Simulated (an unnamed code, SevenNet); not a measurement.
PdS (P4₂/m, No. 84): properties by level of theory

| level (code) | lattice constant a (Å) | c axis length (Å) |
|---|---|---|
| SevenNet-l3i5 | (withheld) | 6.684 |
| LDA (unnamed code) | (withheld) | 6.531 |
| PBE (unnamed code) | 6.511 | 6.669 |
| PBEsol (unnamed code) | 6.404 | 6.579 |

Some entries are withheld; supply them.


- SevenNet-l3i5, lattice constant a (Å): 6.525
- LDA (unnamed code), lattice constant a (Å): 6.350

The unnamed code's density-functional and Hartree–Fock values are scalar-relativistic unless marked +SOC, with PAW data made under PBE.
